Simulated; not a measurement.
# P2 (SMILES P#P) at 6 levels

We compute a comparison of 6 runs (B2PLYP/STO-3G, BLYP/STO-3G, CAM-B3LYP/STO-3G, wB97X/STO-3G, BCCD(T)/STO-3G, UCCSD(T)/STO-3G) of P2. 

The results are computed with an electronic-structure code.

36 further runs of the same task are left out: 13 that didn't finish, 23 set aside as unsound or not needed.

## Step 1: Starting point

P2 has 2 atoms, charge 0, and is taken as a singlet. As SMILES, `P#P`. The P2–P1 distance was set to 2.367 Å, away from the relaxed value.

Bond lengths: P1–P2 2.367 Å.

## Step 2: A single-point energy at B2PLYP/STO-3G (run 1)

Contents of input.yaml:

```yaml
crystal:
  periodic: [false, false, false]
  atoms:
    - {symbol: P, position_ang: [0.000000, 0.000000, -0.473400]}
    - {symbol: P, position_ang: [0.000000, 0.000000, 1.893400]}
basis:
  gaussian:
    orbitals: STO-3G
hamiltonian:
  xc: {name: B2PLYP}
correlation:
  frozen_orbitals: {P: 5}
accuracy: high
```

Run with:

```console
$ dft run input.yaml --threads 1 --pin off --max-ram 2610MiB --events-out events.jsonl --progress --plain --runs-dir runs
```

Output:

```text
Warning: RAYON_NUM_THREADS=1 ignored (pool sized by the plan → 1); use --threads N
Functional definition: B2PLYP
  name "B2PLYP"
  parameter a = 0.53
  parameter c = 0.27
  exchange = (1 - a)*b88_x + a*exact_x
  correlation = (1 - c)*lyp_c + c*(mp2_os + mp2_ss)
293 factors; integrals over basis functions are off by at most 4.7e-9 eV
mean field evaluation 1: about -18352.7219 eV, gradient 6.8e-1 eV
mean field evaluation 2: about -18352.6999 eV, gradient 7.0e-1 eV
mean field evaluation 4: about -18352.7005 eV, gradient 5.4e-4 eV
mean field evaluation 8: about -18352.7005 eV, gradient 3.6e-7 eV
mean field evaluation 16: about -18351.6810 eV, gradient 3.8e0 eV
mean field -18352.70049192 eV, -674.4493031707 hartree, gradient 5.8e-10 eV, S^2 0.000000; 2 other end points of the search recorded, 0 dependent functions left out; unrestricted orbitals would lower it
10 core orbitals not correlated: weight in the atoms' cores, before any rotation towards them, 1.000 or more for the frozen orbitals, at most 0.000 for the correlated occupied ones
reference -18352.70050571 eV, -674.4493036778 hartree; 5, 5 occupied and 3, 3 virtual orbitals, 293 factors
second order -12.74317952 eV of doubles, -0.00000000 eV of singles
Total energy: -18356.14116418 eV, -674.5757455444 hartree
```

It took 0.67 s on 1 thread of Arm Neoverse V2, shared host.

## Step 3: The energy at BLYP/STO-3G (run 2)

Contents of job.yaml:

```yaml
basis:
  gaussian:
    orbitals: STO-3G
crystal:
  periodic: [false, false, false]
  atoms:
    - symbol: P
      position_ang: [0.000000, 0.000000, -0.473400]
    - symbol: P
      position_ang: [0.000000, 0.000000, 1.893400]
magnetization:
  spin_polarized: false
hamiltonian:
  xc: {name: BLYP}
accuracy: high
```

Run with:

```console
$ dft run job.yaml --threads 1 --pin off --max-ram 2610MiB --events-out events.jsonl --progress --plain --runs-dir runs
```

Output:

```text
Warning: RAYON_NUM_THREADS=1 ignored (pool sized by the plan → 1); use --threads N
Functional definition: BLYP
  name "BLYP"
  parameter beta = 0.0042
  parameter a = 0.04918
  parameter b = 0.132
  parameter c = 0.2533
  parameter d = 0.349
  exchange = b88_x(beta = beta)
  correlation = lyp_c(a = a, b = b, c = c, d = d)
293 factors; integrals over basis functions are off by at most 4.7e-9 eV
mean field evaluation 1: about -18361.4968 eV, gradient 2.7e0 eV
mean field evaluation 2: about -18361.5264 eV, gradient 7.4e-1 eV
mean field evaluation 4: about -18361.4908 eV, gradient 1.7e-1 eV
mean field evaluation 8: about -18361.4910 eV, gradient 4.1e-4 eV
mean field -18361.49102040 eV, -674.7723491341 hartree, gradient 2.3e-9 eV, S^2 0.000000; 0 other end points of the search recorded, 0 dependent functions left out
reference -18361.49104965 eV, -674.7723502088 hartree; 15, 15 occupied and 3, 3 virtual orbitals, 293 factors
Total energy: -18361.49104965 eV, -674.7723502088 hartree
```

Run time: 0.49 s. Hardware: 1 thread of Arm Neoverse V2, shared host.

Run 3 isn't shown in full; the table further down has it.

## Step 4: A single-point energy at wB97X/STO-3G (run 4)

Contents of in.yaml:

```yaml
crystal:
  periodic: [false, false, false]
  atoms:
    - {symbol: P, position_ang: [0.000000, 0.000000, -0.473400]}
    - {symbol: P, position_ang: [0.000000, 0.000000, 1.893400]}
basis:
  gaussian:
    orbitals: STO-3G
hamiltonian:
  xc: {name: wB97X}
accuracy: high
```

Run with:

```console
$ dft run in.yaml --threads 1 --pin off --max-ram 2610MiB --events-out events.jsonl --progress --plain --runs-dir runs
```

Output:

```text
Warning: RAYON_NUM_THREADS=1 ignored (pool sized by the plan → 1); use --threads N
Functional definition: wB97X
  name "wB97X"
  parameter omega = 0.3/bohr
  parameter cx = 0.157706
  parameter cx1 = 0.726479
  parameter cx2 = 1.04760
  parameter cx3 = -5.70635
  parameter cx4 = 13.2794
  parameter css1 = -4.33879
  parameter css2 = 18.2308
  parameter css3 = -31.7430
  parameter css4 = 17.2901
  parameter cos1 = 2.37031
  parameter cos2 = -11.3995
  parameter cos3 = 6.58405
  parameter cos4 = -3.78132
  exchange = spin_sum(e_x_unif_sr(omega)*poly(b97_u_x, 1 - cx, cx1, cx2, cx3, cx4)) + cx*exact_x_sr(omega)
      + exact_x_lr(omega)
  correlation = spin_sum(e_c_pw_same_spin*poly(b97_u_same, 1, css1, css2, css3, css4))
      + integral(e_c_pw_opposite_spin*poly(b97_u_opposite, 1, cos1, cos2, cos3, cos4))
293 factors; integrals over basis functions are off by at most 4.7e-9 eV
108 factors; integrals over basis functions are off by at most 1.0e-9 eV
mean field evaluation 1: about -18360.8825 eV, gradient 8.0e-1 eV
mean field evaluation 2: about -18360.8840 eV, gradient 5.2e-2 eV
mean field evaluation 4: about -18360.8495 eV, gradient 1.5e-2 eV
mean field evaluation 8: about -18360.8495 eV, gradient 1.9e-6 eV
mean field -18360.84949632 eV, -674.7487735592 hartree, gradient 3.2e-10 eV, S^2 0.000000; 0 other end points of the search recorded, 0 dependent functions left out
reference -18360.84949507 eV, -674.7487735129 hartree; 15, 15 occupied and 3, 3 virtual orbitals, 293 factors
Total energy: -18360.84949507 eV, -674.7487735129 hartree
```

Wall time 2.4 s (1 thread of Arm Neoverse V2, shared host); peak memory 0.18 GiB.

Run 5 isn't shown in full; the table further down has it.

## Step 5: The energy at UCCSD(T)/STO-3G (run 6)

in.yaml: that of step 4 with these lines changed.

```diff
@@ -8,4 +8,9 @@
     orbitals: STO-3G
-hamiltonian:
-  xc: {name: wB97X}
+magnetization:
+  spin_polarized: true
+correlation:
+  method: ccsd_t
+  frozen_orbitals: {P: 5}
 accuracy: high
+scf:
+  omitted_lower_state_checks: [cluster_reference, increment]
```

Run with:

```console
$ dft run in.yaml --threads 1 --pin off --max-ram 2610MiB --events-out events.jsonl --progress --plain --runs-dir runs
```

Output:

```text
Warning: RAYON_NUM_THREADS=1 ignored (pool sized by the plan → 1); use --threads N
[... 17 lines left out ...]
10 core orbitals not correlated: weight in the atoms' cores, before any rotation towards them, 1.000 or more for the frozen orbitals, at most 0.000 for the correlated occupied ones
[... 46 lines left out ...]
Total energy: -18335.55792925 eV, -673.8193256123 hartree
Checks for a lower state left out: cluster_reference, increment
```

Run time: 0.59 s. Hardware: 1 thread of Arm Neoverse V2, shared host.

## Step 6: All runs side by side

```
run             level  frozen core orbitals  energy (Eh)  wall time
  1     B2PLYP/STO-3G                    10  -674.575746     0.67 s
  2       BLYP/STO-3G                     –  -674.772350     0.49 s
  3  CAM-B3LYP/STO-3G                     –  -674.741255     0.63 s
  4      wB97X/STO-3G                     –  -674.748774      2.4 s
  5    BCCD(T)/STO-3G                    10  -673.825864     0.31 s
  6   UCCSD(T)/STO-3G                    10  -673.819326     0.59 s
```

## Step 7: Summary of results

| quantity | value |
| --- | --- |
| run 6: total energy | -673.81933 Eh |
| run 6: correlation energy (10 core orbitals frozen) | -45.1 mEh |
| run 6: (T) correction | -0.96 mEh |
| run 6: ⟨S²⟩ of the reference determinant | 2.101 |
| run 6: T1 diagnostic | 0.081 |

**Reading.** Totals of different functionals can't be ranked against each other. In runs 1, 5 the log says that unrestricted orbitals would lower the reference, so the values rest on an unstable closed-shell determinant (other closed-shell runs at this shape may share the fault). In runs 1, 2, 3, 4, 5, 6 the basis is minimal, so the values are rough. Spin contamination of the reference: run 6 ⟨S²⟩ = 2.10. Where it is this large, the reference is a mixture of spin states, and values that rest on it are in doubt. All runs together took 5.1 s, the longest 2.4 s.
